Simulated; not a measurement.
Input file for the program: SC-NEVPT2 on CASSCF(10,8)/cc-pVTZ on N2, a point of a bond scan (R = 1.091 Å).

Input:
```yaml
crystal:
  periodic: [false, false, false]
  atoms:
    - {symbol: N, position_ang: [-0.00000000, -0.00000000, -0.54544860]}
    - {symbol: N, position_ang: [0.00000000, 0.00000000, 0.54544860]}
basis:
  gaussian:
    orbitals: cc-pVTZ
    pivot_positions_ang: [[-0.00000000, -0.00000000, -0.54544860], [0.00000000, 0.00000000, 0.54544860]]
magnetization: {spin_polarized: false}
correlation: {method: sc_nevpt2, electrons: outside_noble_gas, active_space: {window: {electrons: 10, orbitals: 8}}}
output: {orbitals: {seedname: ./end}}
```

It printed:

```
Functional definition: HF
[...]
integrals: 0.01 GiB planned
444 factors; integrals over basis functions are off by at most 3.8e-4 eV
mean field: 0.07 GiB planned
mean field evaluation 1: about -2965.3329 eV, gradient 1.1e1 eV
mean field evaluation 2: about -2965.3341 eV, gradient 1.1e1 eV
mean field evaluation 4: about -2965.6234 eV, gradient 3.8e-1 eV
mean field evaluation 8: about -2965.6237 eV, gradient 2.2e-6 eV
mean field -2965.62374803 eV, -108.9846625683 hartree, gradient 4.7e-6 eV, S^2 0.000000; 0 other end points of the search recorded, 0 dependent functions left out
reference -2965.62374803 eV, -108.9846625683 hartree; 7, 7 occupied and 53, 53 virtual orbitals, 444 factors
configuration interaction: 0.17 GiB planned
configuration interaction: 0.00 GiB planned
state -2969.60772075 eV, -109.1310708653 hartree
state -2969.60772075 eV, -109.1310708653 hartree; corrected -2975.13583642 eV, -109.3342253691 hartree
Total energy: -2975.13583642 eV, -109.3342253691 hartree
```

The calculation finished and met its thresholds.

Cost: around 4 core-seconds (rough).
